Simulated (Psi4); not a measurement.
**One shape, several levels: doublet CH3BO+**

We compute a comparison of 3 runs (U-wB97M-V/def2-SVPD, U-wB97X/def2-SVPD, UB2PLYP/def2-SVPD) of doublet CH3BO+. 

Program for the calculation: Psi4 1.11.

**1. The system as given**

CH3BO+ has 6 atoms, charge +1, and is taken as a doublet. SMILES of the parent species: `[H]B([H])([H])<-[C-]#[O+]`. Geometry: relaxed at GFN2-xTB. That shape belongs to the parent species and isn't relaxed for this state.

Bond lengths: B1–C2 1.474 Å, C2–O3 1.142 Å, B1–H4 1.187 Å, B1–H5 1.186 Å, B1–H6 1.187 Å. Angles: B1–C2–O3 178.9°, C2–B1–H4 105.5°, C2–B1–H5 107.4°, C2–B1–H6 105.7°, H4–B1–H5 112.6°, H4–B1–H6 112.5°, H5–B1–H6 112.6°.

**2. A single-point energy at U-wB97M-V/def2-SVPD (run 1)**

Input file input.inp:

```
memory 1.6 GB

molecule {
  1 2
  B     -0.013250     0.005270    -0.516110
  C      0.011910     0.007900     0.957520
  O      0.044170    -0.008430     2.099160
  H      1.125420     0.004210    -0.852220
  H     -0.589380     0.982500    -0.862300
  H     -0.578870    -0.991440    -0.826050
  units angstrom
  symmetry c1
}

set basis def2-SVPD
set reference uks
set puream true
set e_convergence 1e-09
set d_convergence 1e-08
set scf_type pk
set dft_radial_points 99
set dft_spherical_points 590
set maxiter 200

result, w = energy("wb97m-v", return_wfn=True)
print_variables()
```

Started as:

```console
$ psi4 -i input.inp -o input.out -n 1
```

input.out:

```text
[...]
  Running in c1 symmetry.
[...]
  Nuclear repulsion =   57.076153612729442
[...]
  Multiplicity = 2
[...]
  Nalpha       = 11
  Nbeta        = 10
[...]
    Number of basis functions: 87
[...]
   @UKS iter   1:  -139.29632432583387   -2.26825e-01   3.22583e-03 ADIIS/DIIS
[...]
   @UKS iter  22:  -139.34696774418555   -8.95284e-12   8.25374e-09 DIIS
[...]
   @S^2 Observed:                7.571756957E-01
[...]
  @UKS Final Energy:  -139.34696774418555
   => Energetics <=
    Nuclear Repulsion Energy =             57.0761536127294420
    One-Electron Energy =                -294.6481606224284633
    Two-Electron Energy =                 111.4107018094937160
    DFT Exchange-Correlation Energy =     -13.2725494878860388
    Empirical Dispersion Energy =           0.0000000000000000
    VV10 Nonlocal Energy =                  0.0868869439057901
    Total Energy =                       -139.3469677441855481
[...]
 Multipole Moments:
 ------------------------------------------------------------------------------------
     Multipole            Electronic (a.u.)      Nuclear  (a.u.)        Total (a.u.)
 ------------------------------------------------------------------------------------
 L = 1.  Multiply by 2.5417464519 to convert [e a0] to [Debye]
 Dipole X            :          0.1741133           -0.0565855            0.1175277
 Dipole Y            :         -0.2304322           -0.0100865           -0.2405187
 Dipole Z            :          2.0997097           -3.5122344           -1.4125247
 Magnitude           :                                                    1.4376676
[...]
```

Run time: 2.2 min. Hardware: 1 thread of AMD EPYC 9R45 (Zen 5), shared host; peak memory 1.1 GiB.

**3. Energy and gradient at U-wB97X/def2-SVPD (run 2)**

Input file input.dat:

```
memory 1600 MB

molecule system {
  1 2
  B     -0.013250     0.005270    -0.516110
  C      0.011910     0.007900     0.957520
  O      0.044170    -0.008430     2.099160
  H      1.125420     0.004210    -0.852220
  H     -0.589380     0.982500    -0.862300
  H     -0.578870    -0.991440    -0.826050
  symmetry c1
  no_reorient
  no_com
}

set reference uks
set puream true
set e_convergence 1e-09
set d_convergence 1e-08
set scf_type pk
set dft_radial_points 99
set dft_spherical_points 590
set maxiter 200

result, w = gradient('wb97x/def2-SVPD', return_wfn=True)
oeprop(w, 'DIPOLE', 'QUADRUPOLE', 'WIBERG_LOWDIN_INDICES', title='WB97X')
```

Started as:

```console
$ psi4 -n 1 input.dat output.dat
```

output.dat:

```text
[...]
  Running in c1 symmetry.
[...]
  Nuclear repulsion =   57.076153612729442
[...]
  Multiplicity = 2
[...]
  Nalpha       = 11
  Nbeta        = 10
[...]
    Number of basis functions: 87
[...]
   @UKS iter   1:  -139.31315690429474   -2.44329e-01   3.23649e-03 DIIS/ADIIS
[...]
   @UKS iter  23:  -139.36671104460251   -5.96856e-13   9.66813e-09 DIIS
[...]
   @S^2 Observed:                7.601845731E-01
[...]
  @UKS Final Energy:  -139.36671104460251
   => Energetics <=
    Nuclear Repulsion Energy =             57.0761536127294420
    One-Electron Energy =                -294.7540272479058103
    Two-Electron Energy =                 111.4082434176965108
    DFT Exchange-Correlation Energy =     -13.0970808271226566
    Empirical Dispersion Energy =           0.0000000000000000
    VV10 Nonlocal Energy =                  0.0000000000000000
    Total Energy =                       -139.3667110446025106
[...]
  -Total Gradient:
     Atom            X                  Y                   Z
    ------   -----------------  -----------------  -----------------
       1        0.040492767950    -0.066176269050    -0.008446408509
       2       -0.000608633058    -0.002744342683    -0.120541428901
       3        0.002299970197    -0.001759445707     0.061846888699
       4       -0.039553461806     0.029463434733     0.033152227285
       5        0.003803927287    -0.007817129729     0.001979248267
       6       -0.006439891941     0.049040885176     0.031882800568
[...]
```

Run time: 31 s. Hardware: 1 thread of AMD EPYC 9R45 (Zen 5), shared host; peak memory 0.79 GiB.

**4. The energy at UB2PLYP/def2-SVPD (run 3)**

Input file calc.py:

```python
import psi4

psi4.set_memory('1600 MB')
psi4.set_num_threads(1)
psi4.core.set_output_file('psi4.out', False)

molecule = psi4.geometry("""
1 2
B     -0.013250     0.005270    -0.516110
C      0.011910     0.007900     0.957520
O      0.044170    -0.008430     2.099160
H      1.125420     0.004210    -0.852220
H     -0.589380     0.982500    -0.862300
H     -0.578870    -0.991440    -0.826050
units angstrom
symmetry c1
""")

psi4.set_options({
    'reference': 'uks',
    'puream': True,
    'e_convergence': 1e-09,
    'd_convergence': 1e-08,
    'scf_type': 'pk',
    'dft_radial_points': 99,
    'dft_spherical_points': 590,
    'num_frozen_docc': 3,
    'maxiter': 200,
})

e_tot, wfn = psi4.energy("b2plyp/def2-SVPD", molecule=molecule, return_wfn=True)
print('E =', round(e_tot, 9))
```

Started as:

```console
$ python calc.py
```

psi4.out:

```text
[...]
  Running in c1 symmetry.
[...]
  Nuclear repulsion =   57.076153612729442
[...]
  Multiplicity = 2
[...]
  Nalpha       = 11
  Nbeta        = 10
[...]
    Number of basis functions: 87
[...]
   @UKS iter   1:  -139.08798116076912   -1.80624e-01   3.32267e-03 ADIIS/DIIS
[...]
   @UKS iter  37:  -139.13951840908641    8.10019e-12   4.76800e-09 DIIS
[...]
   @S^2 Observed:                7.683010065E-01
[...]
  @UKS Final Energy:  -139.13951840908641
   => Energetics <=
    Nuclear Repulsion Energy =             57.0761536127294420
    One-Electron Energy =                -294.6490521136130383
    Two-Electron Energy =                 107.4068847425874083
    DFT Exchange-Correlation Energy =      -8.9735046507902219
    Empirical Dispersion Energy =           0.0000000000000000
    VV10 Nonlocal Energy =                  0.0000000000000000
    Total Energy =                       -139.1395184090864063
[...]
 Multipole Moments:
 ------------------------------------------------------------------------------------
     Multipole            Electronic (a.u.)      Nuclear  (a.u.)        Total (a.u.)
 ------------------------------------------------------------------------------------
 L = 1.  Multiply by 2.5417464519 to convert [e a0] to [Debye]
 Dipole X            :         -0.1208129           -0.0565855           -0.1773984
 Dipole Y            :          0.2968229           -0.0100865            0.2867364
 Dipole Z            :          2.0389574           -3.5122344           -1.4732770
 Magnitude           :                                                    1.5113680
[...]
```

Standard output:

```text
Memory set to   1.490 GiB by Python driver.
  Threads set to 1 by Python driver.
E = -139.2781049
```

Wall time 41 s (1 thread of AMD EPYC 9R45 (Zen 5), shared host); peak memory 0.73 GiB.

**5. Overview of the runs**

```
run                level      task  frozen core orbitals  energy (Eh)  HOMO energy (eV)  LUMO energy (eV)   ⟨S²⟩  wall time
  1  U-wB97M-V/def2-SVPD    energy                     0  -139.346968            -19.39            -12.89  0.757    2.2 min
  2    U-wB97X/def2-SVPD  gradient                     0  -139.366711            -19.56            -12.64  0.760       31 s
  3    UB2PLYP/def2-SVPD    energy                     3  -139.278105            -18.34            -13.31  0.768       41 s
```

**6. Outcome**

| quantity | value |
| --- | --- |
| run 3: total energy | -139.27810 Eh |
| run 3: HOMO energy (SCF part's orbitals) (highest over α and β) | -18.34 eV |
| run 3: LUMO energy (SCF part's orbitals) (lowest over α and β) | -13.31 eV |
| run 3: ⟨S²⟩ | 0.768 |

Totals of different functionals can't be ranked against each other. All runs together took 3.4 min, the longest 2.2 min.
